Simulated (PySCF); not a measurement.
Theory: core-valence-separated Tamm–Dancoff BHandHLYP/aug-pcX-1 (pcseg-1 on H) in PySCF, non-relativistic, gas phase, PBE0-D3(BJ)/def2-SVP geometry. Absolute energies from this functional tend to lie a few eV below measured edges; no shift was applied.

Main lines of an unknown, eV (oscillator strength): C K: 282.5 (0.057), 283.9 (0.062), 285.9 (0.010), 286.2 (0.025), 286.4 (0.087); N K: 399.6 (0.030), 399.7 (0.015), 401.5 (0.038). Listed: the first five lines at most of each edge with a tenth or more of its strongest line's intensity; roots within 0.03 eV on the same or equivalent atoms are summed. Only the lowest roots were sought, and the top ones are left out.

Problem. Which candidate gives them?
A. `c1cnoc1`
B. `C=CN=C=O`

Solution. B. 

- `C=CN=C=O`: C K: 282.5 (0.057), 283.9 (0.062), 285.9 (0.010), 286.2 (0.025), 286.4 (0.087); N K: 399.6 (0.030), 399.7 (0.015), 401.5 (0.038). First C line listed at 282.5 eV, hole on the terminal =CH2 carbon (1s→π*); first N line listed at 399.6 eV, hole on the isocyanate nitrogen.
- `c1cnoc1`: C K: 283.7 (0.046), 283.8 (0.065), 284.1 (0.070), 285.8 (0.013), 286.0 (0.016); N K: 397.9 (0.059), 400.8 (0.073). First C line listed at 283.7 eV, hole on the aromatic CH next to a ring nitrogen (1s→π*); first N line listed at 397.9 eV, hole on the pyridine-type nitrogen (1s→π*).

One conformer each; other structures than these candidates weren't tested.

The values belong to the conformer `[CH2:1]=[CH:2][N:3]=[C:4]=[O:5]`: C1–C2–N3–C4 0°.

Run times: of two timed runs behind this (inputs of 8 atoms), the shorter took 7.9 s of wall time and the longer 17 s, on one thread of Arm Neoverse V1 (where recorded). Some hosts were shared with other jobs, which can slow a run.
